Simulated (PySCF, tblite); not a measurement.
# C3H4O2: deprotonation

What do calculations give for the deprotonation of C3H4O2 (`C=CC(=O)O`)?

Programs: tblite 0.8.0 and PySCF 2.14.0, with routines of our own; each step states its level. All values are computed. Atoms count from 0.

### Step 1. The starting structure

9 atoms, charge 0, multiplicity 1; geometry from: start built from the parent or by distance geometry.

### Step 2. Relaxing the molecule with GFN2-xTB

What the job is given:

```
{"job": {"kind": "relax", "xc": "GFN2-xTB", "basis": "xTB"}, "charge": 0, "multiplicity": 1}
C     -1.467300    -0.453400    -0.402500
C     -0.420100    -0.447700     0.357800
C      0.746000     0.358600    -0.017700
O      0.717800     1.081000    -1.078500
O      1.885600     0.400100     0.760800
H     -2.383600    -1.041900    -0.165500
H     -1.440600     0.181800    -1.295700
H     -0.319800    -1.019400     1.284000
H      2.709200     0.952900     0.507200
```

On the command line:

```bash
> OMP_NUM_THREADS=1 python redox_run.py task.json out
```

One launch serves the whole session: the jobs run in the order shown.

What it wrote:

```text
step      E/eV     max force
  0    -450.13738    5.519
  1    -450.32895    5.153
  2    -450.54765    1.148
  3    -450.59212    1.229
  4    -450.65436    0.648
  5    -450.68990    0.412
  6    -450.69782    0.304
  7    -450.70887    0.271
  8    -450.71356    0.241
  9    -450.71640    0.116
 10    -450.71764    0.107
 11    -450.71875    0.121
 12    -450.71970    0.116
 13    -450.72084    0.097
 14    -450.72223    0.111
 15    -450.72387    0.133
 16    -450.72531    0.121
 17    -450.72612    0.081
 18    -450.72649    0.065
 19    -450.72676    0.065
 20    -450.72705    0.066
 21    -450.72731    0.046
 22    -450.72745    0.033
 23    -450.72750    0.022
 24    -450.72752    0.013
 25    -450.72754    0.011
 26    -450.72756    0.014
 27    -450.72758    0.013
 28    -450.72758    0.007
```

Relaxation path:

```tsv
step	energy from step 0 (eV)	largest force (eV/Å)
0	0.0000	5.5194
1	-0.1916	5.1533
2	-0.4103	1.1477
3	-0.4547	1.2293
4	-0.5170	0.6478
5	-0.5525	0.4125
6	-0.5604	0.3038
7	-0.5715	0.2711
8	-0.5762	0.2408
9	-0.5790	0.1159
10	-0.5803	0.1069
11	-0.5814	0.1213
12	-0.5823	0.1161
13	-0.5835	0.0970
14	-0.5849	0.1112
15	-0.5865	0.1325
16	-0.5879	0.1205
17	-0.5887	0.0812
18	-0.5891	0.0653
19	-0.5894	0.0646
20	-0.5897	0.0665
21	-0.5899	0.0458
22	-0.5901	0.0328
23	-0.5901	0.0220
24	-0.5901	0.0127
25	-0.5902	0.0112
26	-0.5902	0.0145
27	-0.5902	0.0129
28	-0.5902	0.0070
```

Close pairs (by a distance rule), those that changed most:

```tsv
bond	before (Å)	after (Å)	change (Å)
C2–O3	1.284	1.204	-0.079
O4–H8	1.024	0.970	-0.054
C0–H5	1.114	1.076	-0.038
C2–O4	1.381	1.343	-0.038
C0–C1	1.294	1.325	+0.031
C0–H6	1.096	1.078	-0.018
C1–H7	1.093	1.079	-0.014
C1–C2	1.467	1.476	+0.010
```

The end geometry stands in the next job.

### Step 3. Vibrational analysis with GFN2-xTB

What the job is given:

```
{"job": {"kind": "ir", "xc": "GFN2-xTB", "basis": "xTB"}, "charge": 0, "multiplicity": 1}
C     -1.472591    -0.447927    -0.395979
C     -0.366815    -0.405173     0.332962
C      0.784302     0.424802    -0.073164
O      0.843210     1.119695    -1.055225
O      1.799663     0.323070     0.799407
H     -2.322957    -1.046378    -0.118098
H     -1.543989     0.129823    -1.303402
H     -0.237878    -0.961119     1.248950
H      2.544178     0.875194     0.514190
```

What it wrote:

```text
mode    cm-1     km/mol
  1      97.2      2.26
  2     240.1      3.19
  3     436.3      5.60
  4     466.6     21.05
  5     605.9     21.90
  6     641.5    167.96
  7     775.0     65.32
  8     852.3     12.81
  9     917.3      6.43
 10    1017.2     34.17
 11    1037.6     23.35
 12    1126.7    344.04
 13    1202.3     27.95
 14    1286.7     97.91
 15    1376.6     21.97
 16    1674.5     37.30
 17    1766.9    385.79
 18    3096.2      7.53
 19    3102.0      6.04
 20    3138.8     16.88
 21    3456.3     33.64
ZPE 169.356  H(298)-E 185.551  G(298)-E 95.486 kJ/mol  S 302.08 J/(mol K)
```

Which atoms move in the most intense modes:

```tsv
cm⁻¹	km/mol	atoms
642	168.0	H8 78 %
775	65.3	C2 55 %, C1 19 %
1017	34.2	H6 46 %, H7 45 %
1127	344.0	O4 36 %, H8 25 %, C2 22 %
1287	97.9	H7 31 %, C2 27 %, C1 13 %
1674	37.3	C1 50 %, C0 42 %
1767	385.8	C2 63 %, O3 34 %
3456	33.6	H8 94 %
```

### Step 4. Geometry optimisation at PBE0-D3(BJ)/ma-def2-SVP

The job, as its differences from that of step 3:

```diff
@@ -1,2 +1,2 @@
-{"job": {"kind": "ir", "xc": "GFN2-xTB", "basis": "xTB"}, "charge": 0, "multiplicity": 1}
+{"job": {"xc": "PBE0", "basis": "ma-def2-SVP", "d3": "d3bj", "grid": 1, "kind": "geom"}, "charge": 0, "multiplicity": 1}
 C     -1.472591    -0.447927    -0.395979
```

What it wrote:

```text
step   0  E = -266.68719180  max force = 0.009774
step   1  E = -266.68811143  max force = 0.001117
step   2  E = -266.68812891  max force = 0.000204
step   3  E = -266.68813743  max force = 0.000392
optimisation converged
```

Wall time 12 s (1 thread of Arm Neoverse V1, shared host).

Step by step:

```tsv
step	energy from step 0 (eV)	largest force component (eV/Å)
0	0.0000	0.5026
1	-0.0250	0.0574
2	-0.0255	0.0105
3	-0.0257	0.0202
```

Close pairs (by a distance rule), those that changed most:

```tsv
bond	before (Å)	after (Å)	change (Å)
C0–H5	1.076	1.092	+0.016
C0–H6	1.078	1.094	+0.016
C1–H7	1.079	1.092	+0.013
C0–C1	1.325	1.335	+0.010
C1–C2	1.476	1.482	+0.005
C2–O3	1.204	1.206	+0.002
O4–H8	0.970	0.969	-0.001
C2–O4	1.343	1.342	-0.000
```

The next job starts from the end point, and lists it.

```tsv
at the end point	value
rotational constants (GHz, main isotopes)	11.178, 4.253, 3.081
dipole moment (D)	1.57
```

### Step 5. Harmonic vibrations (C3H4O2): PBE0-D3(BJ)/ma-def2-SVP

What the job is given:

```
{"job": {"xc": "PBE0", "basis": "ma-def2-SVP", "d3": "d3bj", "grid": 2, "kind": "hessian"}, "charge": 0, "multiplicity": 1}
C     -1.449447    -0.489220    -0.427689
C     -0.354986    -0.419378     0.333890
C      0.787148     0.439298    -0.057400
O      0.859841     1.104198    -1.061415
O      1.770116     0.401475     0.855814
H     -2.298399    -1.116286    -0.147304
H     -1.513761     0.089074    -1.353835
H     -0.256021    -0.979851     1.266430
H      2.478499     0.982454     0.540532
```

What it wrote:

```text
coarse grid: 7912 points
cycle   1  E = -266.4982037706  dE =  7.635e-01  |g| = 8.461e-01  |ddm| = 3.763e+00
cycle   2  E = -266.1767920312  dE =  3.214e-01  |g| = 1.546e+00  |ddm| = 3.267e+00
cycle   3  E = -266.6242310888  dE = -4.474e-01  |g| = 2.729e-01  |ddm| = 2.591e+00
cycle   4  E = -266.6382735030  dE = -1.404e-02  |g| = 6.937e-02  |ddm| = 2.987e-01
cycle   5  E = -266.6390825224  dE = -8.090e-04  |g| = 1.930e-02  |ddm| = 7.470e-02
cycle   6  E = -266.6391757931  dE = -9.327e-05  |g| = 3.461e-03  |ddm| = 2.433e-02
cycle   7  E = -266.6391783512  dE = -2.558e-06  |g| = 1.214e-03  |ddm| = 5.039e-03
final grid: 77528 points
cycle   8  E = -266.6881399676  dE = -7.092e-06  |g| = 1.013e-02  |ddm| = 3.875e-02
cycle   9  E = -266.6881018800  dE =  3.809e-05  |g| = 1.723e-02  |ddm| = 2.857e-02
cycle  10  E = -266.6881603628  dE = -5.848e-05  |g| = 2.140e-03  |ddm| = 1.970e-02
cycle  11  E = -266.6881612753  dE = -9.125e-07  |g| = 2.691e-04  |ddm| = 2.101e-03
cycle  12  E = -266.6881612891  dE = -1.383e-08  |g| = 8.355e-05  |ddm| = 3.092e-04
cycle  13  E = -266.6881612907  dE = -1.563e-09  |g| = 2.948e-05  |ddm| = 1.151e-04
cycle  14  E = -266.6881612909  dE = -1.963e-10  |g| = 1.053e-05  |ddm| = 3.614e-05
cycle  15  E = -266.6881612909  dE = -2.876e-11  |g| = 1.547e-06  |ddm| = 1.287e-05
converged SCF energy = -266.6881612909

mode    cm-1
  1     123.5
  2     270.7
  3     485.4
  4     501.4
  5     633.8
  6     656.1
  7     845.0
  8     858.1
  9    1007.9
 10    1018.7
 11    1066.4
 12    1194.9
 13    1275.1
 14    1363.4
 15    1432.2
 16    1727.2
 17    1857.6
 18    3174.6
 19    3224.6
 20    3287.5
 21    3815.6
ZPE 178.361  H(298)-E 193.939  G(298)-E 104.994 kJ/mol  S 298.32 J/(mol K)
```

Run time: 1.8 min. Hardware: 1 thread of Arm Neoverse V1, shared host; peak memory 1.6 GiB.

Zero-point energy 178.36 kJ/mol (xTB gave 169.36).

### Step 6. Single point (C3H4O2): wB97X-D3(BJ)/ma-def2-TZVP

Geometry: PBE0-D3(BJ)/ma-def2-SVP.

The job, as its differences from that of step 5:

```diff
@@ -1,2 +1,2 @@
-{"job": {"xc": "PBE0", "basis": "ma-def2-SVP", "d3": "d3bj", "grid": 2, "kind": "hessian"}, "charge": 0, "multiplicity": 1}
+{"job": {"kind": "sp", "xc": "wB97X", "basis": "ma-def2-TZVP", "d3": "d3bj", "grid": 2}, "charge": 0, "multiplicity": 1}
 C     -1.449447    -0.489220    -0.427689
```

What it wrote:

```text
coarse grid: 7912 points
cycle   1  E = -267.1894465894  dE =  9.156e-01  |g| = 9.352e-01  |ddm| = 2.241e+00
cycle   2  E = -267.1191645231  dE =  7.028e-02  |g| = 1.203e+00  |ddm| = 1.354e+00
cycle   3  E = -267.3555527833  dE = -2.364e-01  |g| = 1.271e-01  |ddm| = 7.418e-01
cycle   4  E = -267.3578995090  dE = -2.347e-03  |g| = 6.174e-02  |ddm| = 1.061e-01
cycle   5  E = -267.3585823278  dE = -6.828e-04  |g| = 9.432e-03  |ddm| = 5.337e-02
cycle   6  E = -267.3586133205  dE = -3.099e-05  |g| = 3.437e-03  |ddm| = 1.747e-02
cycle   7  E = -267.3586179388  dE = -4.618e-06  |g| = 1.342e-03  |ddm| = 6.354e-03
final grid: 77528 points
cycle   8  E = -267.3541024949  dE = -3.553e-05  |g| = 5.184e-03  |ddm| = 4.107e-02
cycle   9  E = -267.3541015660  dE =  9.289e-07  |g| = 5.786e-03  |ddm| = 5.427e-03
cycle  10  E = -267.3541069236  dE = -5.358e-06  |g| = 5.699e-04  |ddm| = 3.120e-03
cycle  11  E = -267.3541069745  dE = -5.091e-08  |g| = 3.590e-04  |ddm| = 5.426e-04
cycle  12  E = -267.3541069993  dE = -2.476e-08  |g| = 6.159e-05  |ddm| = 3.372e-04
cycle  13  E = -267.3541070010  dE = -1.744e-09  |g| = 2.778e-05  |ddm| = 1.241e-04
converged SCF energy = -267.3541070010
```

Wall time 7.4 s (1 thread of Arm Neoverse V1, shared host); peak memory 0.64 GiB.

### Step 7. Geometry optimisation with GFN2-xTB

This step treats C3H3O2−, `C=CC(=O)[O-]`.

What the job is given:

```
{"job": {"kind": "relax", "xc": "GFN2-xTB", "basis": "xTB"}, "charge": -1, "multiplicity": 1}
C     -1.433200    -0.495300    -0.433000
C     -0.365700    -0.410700     0.310900
C      0.804600     0.431700    -0.054200
O      0.857300     1.118800    -1.082000
O      1.766900     0.397600     0.867200
H     -2.309400    -1.118000    -0.156100
H     -1.513300     0.094900    -1.364800
H     -0.244600    -0.970800     1.271500
```

What it wrote:

```text
step      E/eV     max force
  0    -442.48313    4.678
  1    -442.68456    2.310
  2    -442.74434    0.723
  3    -442.75187    0.236
  4    -442.75822    0.312
  5    -442.76033    0.194
  6    -442.76161    0.117
  7    -442.76255    0.099
  8    -442.76338    0.091
  9    -442.76384    0.063
 10    -442.76402    0.042
 11    -442.76415    0.045
 12    -442.76432    0.054
 13    -442.76451    0.052
 14    -442.76468    0.041
 15    -442.76481    0.033
 16    -442.76492    0.034
 17    -442.76501    0.032
 18    -442.76509    0.028
 19    -442.76516    0.032
 20    -442.76524    0.030
 21    -442.76530    0.026
 22    -442.76533    0.016
 23    -442.76534    0.009
```

Along the way:

```tsv
step	energy from step 0 (eV)	largest force (eV/Å)
0	0.0000	4.6783
1	-0.2014	2.3100
2	-0.2612	0.7232
3	-0.2687	0.2363
4	-0.2751	0.3115
5	-0.2772	0.1937
6	-0.2785	0.1165
7	-0.2794	0.0988
8	-0.2802	0.0910
9	-0.2807	0.0626
10	-0.2809	0.0416
11	-0.2810	0.0448
12	-0.2812	0.0544
13	-0.2814	0.0516
14	-0.2815	0.0415
15	-0.2817	0.0325
16	-0.2818	0.0338
17	-0.2819	0.0318
18	-0.2820	0.0281
19	-0.2820	0.0322
20	-0.2821	0.0295
21	-0.2822	0.0257
22	-0.2822	0.0158
23	-0.2822	0.0092
```

Close pairs (by a distance rule), those that changed most:

```tsv
bond	before (Å)	after (Å)	change (Å)
C2–O4	1.333	1.244	-0.089
C1–C2	1.487	1.551	+0.063
C1–H7	1.119	1.086	-0.032
C0–H6	1.106	1.080	-0.026
C0–H5	1.110	1.086	-0.024
C0–C1	1.304	1.320	+0.016
C2–O3	1.237	1.241	+0.004
```

The final coordinates are the input of the step that follows.

### Step 8. Infrared spectrum with GFN2-xTB

What the job is given:

```
{"job": {"kind": "ir", "xc": "GFN2-xTB", "basis": "xTB"}, "charge": -1, "multiplicity": 1}
C     -1.443770    -0.491799    -0.425445
C     -0.364708    -0.424584     0.331385
C      0.864215     0.455001    -0.016513
O      0.808355     1.088278    -1.082244
O      1.778984     0.423994     0.825521
H     -2.312795    -1.100637    -0.192977
H     -1.487419     0.083318    -1.338084
H     -0.280256    -0.985436     1.257718
```

What it wrote:

```text
mode    cm-1     km/mol
  1      38.0      1.04
  2     233.6      0.57
  3     409.6      7.17
  4     504.3      1.92
  5     615.9      9.15
  6     776.6     48.91
  7     803.7    143.84
  8     878.5     14.86
  9    1012.6      3.95
 10    1032.4     11.23
 11    1239.9     21.24
 12    1294.5    295.51
 13    1401.0      8.00
 14    1685.4     10.64
 15    1746.1    566.35
 16    2965.2    166.75
 17    3002.9    141.79
 18    3081.8     45.79
ZPE 135.908  H(298)-E 152.043  G(298)-E 61.743 kJ/mol  S 302.87 J/(mol K)
```

Which atoms move in the most intense modes:

```tsv
cm⁻¹	km/mol	atoms
777	48.9	C2 65 %, C1 14 %
804	143.8	C2 39 %, O3 18 %, O4 16 %, C1 11 %
1240	21.2	H7 54 %, C1 14 %, C0 12 %
1294	295.5	C2 35 %, O3 29 %, O4 27 %
1746	566.4	C2 69 %, O3 15 %, O4 14 %
2965	166.8	H5 84 %
3003	141.8	H7 83 %
3082	45.8	H6 92 %
```

### Step 9. Relaxing the molecule at PBE0-D3(BJ)/ma-def2-SVP

This step treats C3H3O2−, `C=CC(=O)[O-]`.

The job, as its differences from that of step 8:

```diff
@@ -1,2 +1,2 @@
-{"job": {"kind": "ir", "xc": "GFN2-xTB", "basis": "xTB"}, "charge": -1, "multiplicity": 1}
+{"job": {"xc": "PBE0", "basis": "ma-def2-SVP", "d3": "d3bj", "grid": 1, "kind": "geom"}, "charge": -1, "multiplicity": 1}
 C     -1.443770    -0.491799    -0.425445
```

What it wrote:

```text
step   0  E = -266.12899682  max force = 0.020403
step   1  E = -266.13004979  max force = 0.003182
step   2  E = -266.13008137  max force = 0.000608
step   3  E = -266.13007802  max force = 0.001381
step   4  E = -266.13008360  max force = 0.000482
step   5  E = -266.13008370  max force = 0.000358
optimisation converged
```

Run time: 16 s. Hardware: 1 thread of Arm Neoverse V1, shared host.

Relaxation path:

```tsv
step	energy from step 0 (eV)	largest force component (eV/Å)
0	0.0000	1.0492
1	-0.0287	0.1636
2	-0.0295	0.0313
3	-0.0294	0.0710
4	-0.0296	0.0248
5	-0.0296	0.0184
```

Close pairs (by a distance rule), those that changed most:

```tsv
bond	before (Å)	after (Å)	change (Å)
C1–C2	1.551	1.534	-0.017
C0–C1	1.320	1.337	+0.017
C0–H6	1.080	1.096	+0.016
C1–H7	1.086	1.098	+0.012
C0–H5	1.086	1.096	+0.010
C2–O4	1.244	1.253	+0.009
C2–O3	1.241	1.249	+0.008
```

The final coordinates are the input of the step that follows.

```tsv
at the end point	value
point group (found at 0.08 Å tolerance)	Cs
rotational constants (GHz, main isotopes)	11.168, 4.426, 3.170
```

### Step 10. Harmonic vibrations (C₃H₃O₂−, C=CC(=O)[O-]): PBE0-D3(BJ)/ma-def2-SVP

What the job is given:

```
{"job": {"xc": "PBE0", "basis": "ma-def2-SVP", "d3": "d3bj", "grid": 2, "kind": "hessian"}, "charge": -1, "multiplicity": 1}
C     -1.416368    -0.577994    -0.446030
C     -0.334280    -0.418935     0.322170
C      0.813531     0.545081    -0.003363
O      0.714266     1.197744    -1.063386
O      1.727465     0.560007     0.853568
H     -2.225188    -1.272262    -0.189366
H     -1.495854     0.008379    -1.368309
H     -0.218180    -0.988663     1.253610
```

What it wrote:

```text
coarse grid: 7296 points
cycle   1  E = -265.8634291407  dE =  6.491e-01  |g| = 1.010e+00  |ddm| = 3.469e+00
cycle   2  E = -264.0496288739  dE =  1.814e+00  |g| = 2.562e+00  |ddm| = 4.124e+02
cycle   3  E = -266.0276915875  dE = -1.978e+00  |g| = 4.144e-01  |ddm| = 4.121e+02
cycle   4  E = -266.0709592299  dE = -4.327e-02  |g| = 2.026e-01  |ddm| = 7.736e-01
cycle   5  E = -266.0771786579  dE = -6.219e-03  |g| = 1.209e-01  |ddm| = 5.912e-01
cycle   6  E = -266.0800839934  dE = -2.905e-03  |g| = 3.152e-02  |ddm| = 2.659e-01
cycle   7  E = -266.0802363037  dE = -1.523e-04  |g| = 1.526e-02  |ddm| = 6.376e-02
cycle   8  E = -266.0802939807  dE = -5.768e-05  |g| = 1.385e-03  |ddm| = 3.312e-02
cycle   9  E = -266.0802943723  dE = -3.916e-07  |g| = 5.860e-04  |ddm| = 6.374e-03
final grid: 72160 points
cycle  10  E = -266.1300718861  dE = -4.597e-06  |g| = 9.271e-03  |ddm| = 4.243e-02
cycle  11  E = -266.1300420427  dE =  2.984e-05  |g| = 1.547e-02  |ddm| = 4.057e-02
cycle  12  E = -266.1300887386  dE = -4.670e-05  |g| = 7.365e-04  |ddm| = 2.688e-02
cycle  13  E = -266.1300888445  dE = -1.059e-07  |g| = 2.743e-04  |ddm| = 1.209e-03
cycle  14  E = -266.1300888567  dE = -1.211e-08  |g| = 1.140e-04  |ddm| = 6.871e-04
cycle  15  E = -266.1300888595  dE = -2.805e-09  |g| = 2.462e-05  |ddm| = 2.202e-04
cycle  16  E = -266.1300888596  dE = -1.323e-10  |g| = 1.069e-05  |ddm| = 5.483e-05
cycle  17  E = -266.1300888596  dE = -3.217e-11  |g| = 1.396e-06  |ddm| = 1.553e-05
converged SCF energy = -266.1300888596

mode    cm-1
  1      86.3
  2     272.5
  3     513.2
  4     518.7
  5     643.6
  6     846.5
  7     871.9
  8     928.2
  9    1034.0
 10    1036.3
 11    1258.4
 12    1353.8
 13    1417.4
 14    1690.4
 15    1742.8
 16    3121.0
 17    3156.7
 18    3233.9
ZPE 141.910  H(298)-E 157.212  G(298)-E 68.612 kJ/mol  S 297.16 J/(mol K)
```

Wall time 88 s (1 thread of Arm Neoverse V1, shared host); peak memory 1.5 GiB.

Zero-point energy 141.91 kJ/mol (xTB gave 135.91).

### Step 11. Single point (C3H3O2−, C=CC(=O)[O-]): wB97X-D3(BJ)/ma-def2-TZVP

Geometry: PBE0-D3(BJ)/ma-def2-SVP.

The job, as its differences from that of step 10:

```diff
@@ -1,2 +1,2 @@
-{"job": {"xc": "PBE0", "basis": "ma-def2-SVP", "d3": "d3bj", "grid": 2, "kind": "hessian"}, "charge": -1, "multiplicity": 1}
+{"job": {"kind": "sp", "xc": "wB97X", "basis": "ma-def2-TZVP", "d3": "d3bj", "grid": 2}, "charge": -1, "multiplicity": 1}
 C     -1.416368    -0.577994    -0.446030
```

What it wrote:

```text
coarse grid: 7296 points
cycle   1  E = -266.5503846340  dE =  7.533e-01  |g| = 1.110e+00  |ddm| = 2.179e+00
cycle   2  E = -266.4708235425  dE =  7.956e-02  |g| = 1.396e+00  |ddm| = 5.845e+00
cycle   3  E = -266.7943933196  dE = -3.236e-01  |g| = 6.274e-02  |ddm| = 4.857e+00
cycle   4  E = -266.7953255453  dE = -9.322e-04  |g| = 3.560e-02  |ddm| = 3.252e-01
cycle   5  E = -266.7956661002  dE = -3.406e-04  |g| = 1.275e-02  |ddm| = 9.686e-02
cycle   6  E = -266.7957081760  dE = -4.208e-05  |g| = 5.306e-03  |ddm| = 5.709e-02
cycle   7  E = -266.7957164041  dE = -8.228e-06  |g| = 2.071e-03  |ddm| = 2.042e-02
final grid: 72160 points
cycle   8  E = -266.7921785173  dE = -2.755e-05  |g| = 5.774e-03  |ddm| = 3.976e-02
cycle   9  E = -266.7921761661  dE =  2.351e-06  |g| = 6.946e-03  |ddm| = 8.198e-03
cycle  10  E = -266.7921839048  dE = -7.739e-06  |g| = 5.941e-04  |ddm| = 5.831e-03
cycle  11  E = -266.7921839628  dE = -5.803e-08  |g| = 3.766e-04  |ddm| = 1.390e-03
cycle  12  E = -266.7921839937  dE = -3.091e-08  |g| = 7.550e-05  |ddm| = 9.972e-04
cycle  13  E = -266.7921839965  dE = -2.756e-09  |g| = 3.465e-05  |ddm| = 5.215e-04
converged SCF energy = -266.7921839965
```

It took 6.7 s on 1 thread of Arm Neoverse V1, shared host; peak memory 0.64 GiB.

### Step 12. Single point (C3H4O2): wB97X-D3(BJ)/ma-def2-TZVP in water

Geometry: PBE0-D3(BJ)/ma-def2-SVP.

What the job is given:

```
{"job": {"kind": "sp", "xc": "wB97X", "basis": "ma-def2-TZVP", "d3": "d3bj", "grid": 2, "solvent": "water"}, "charge": 0, "multiplicity": 1}
C     -1.449447    -0.489220    -0.427689
C     -0.354986    -0.419378     0.333890
C      0.787148     0.439298    -0.057400
O      0.859841     1.104198    -1.061415
O      1.770116     0.401475     0.855814
H     -2.298399    -1.116286    -0.147304
H     -1.513761     0.089074    -1.353835
H     -0.256021    -0.979851     1.266430
H      2.478499     0.982454     0.540532
```

What it wrote:

```text
final grid: 77528 points
cycle   1  E = -267.3648470088  dE = -9.908e-04  |g| = 2.776e-02  |ddm| = 2.465e-01
cycle   2  E = -267.3648942597  dE = -4.725e-05  |g| = 2.974e-02  |ddm| = 7.653e-02
cycle   3  E = -267.3650408174  dE = -1.466e-04  |g| = 4.705e-03  |ddm| = 1.865e-02
cycle   4  E = -267.3650500345  dE = -9.217e-06  |g| = 2.007e-03  |ddm| = 1.698e-02
cycle   5  E = -267.3650515704  dE = -1.536e-06  |g| = 6.204e-04  |ddm| = 5.773e-03
cycle   6  E = -267.3650517387  dE = -1.683e-07  |g| = 2.213e-04  |ddm| = 9.944e-04
cycle   7  E = -267.3650517698  dE = -3.113e-08  |g| = 9.343e-05  |ddm| = 6.237e-04
cycle   8  E = -267.3650517742  dE = -4.377e-09  |g| = 2.508e-05  |ddm| = 2.597e-04
converged SCF energy = -267.3650517742
```

Run time: 7.3 s. Hardware: 1 thread of Arm Neoverse V1, shared host; peak memory 0.73 GiB.

### Step 13. Single point (C3H3O2−, C=CC(=O)[O-]): wB97X-D3(BJ)/ma-def2-TZVP in water

Geometry: PBE0-D3(BJ)/ma-def2-SVP.

What the job is given:

```
{"job": {"kind": "sp", "xc": "wB97X", "basis": "ma-def2-TZVP", "d3": "d3bj", "grid": 2, "solvent": "water"}, "charge": -1, "multiplicity": 1}
C     -1.416368    -0.577994    -0.446030
C     -0.334280    -0.418935     0.322170
C      0.813531     0.545081    -0.003363
O      0.714266     1.197744    -1.063386
O      1.727465     0.560007     0.853568
H     -2.225188    -1.272262    -0.189366
H     -1.495854     0.008379    -1.368309
H     -0.218180    -0.988663     1.253610
```

What it wrote:

```text
final grid: 72160 points
cycle   1  E = -266.8964228153  dE = -3.784e-03  |g| = 3.913e-02  |ddm| = 7.389e-01
cycle   2  E = -266.8968761818  dE = -4.534e-04  |g| = 3.046e-02  |ddm| = 2.401e-01
cycle   3  E = -266.8970742111  dE = -1.980e-04  |g| = 8.372e-03  |ddm| = 4.511e-02
cycle   4  E = -266.8971190035  dE = -4.479e-05  |g| = 3.567e-03  |ddm| = 6.232e-02
cycle   5  E = -266.8971242369  dE = -5.233e-06  |g| = 9.881e-04  |ddm| = 1.134e-02
cycle   6  E = -266.8971249056  dE = -6.687e-07  |g| = 5.184e-04  |ddm| = 3.180e-03
cycle   7  E = -266.8971250283  dE = -1.228e-07  |g| = 1.969e-04  |ddm| = 2.130e-03
cycle   8  E = -266.8971250416  dE = -1.323e-08  |g| = 8.597e-05  |ddm| = 7.690e-04
cycle   9  E = -266.8971250433  dE = -1.692e-09  |g| = 1.685e-05  |ddm| = 1.487e-04
converged SCF energy = -266.8971250433
```

It took 7.2 s on 1 thread of Arm Neoverse V1, shared host; peak memory 0.69 GiB.

[end of part 1 of 3]
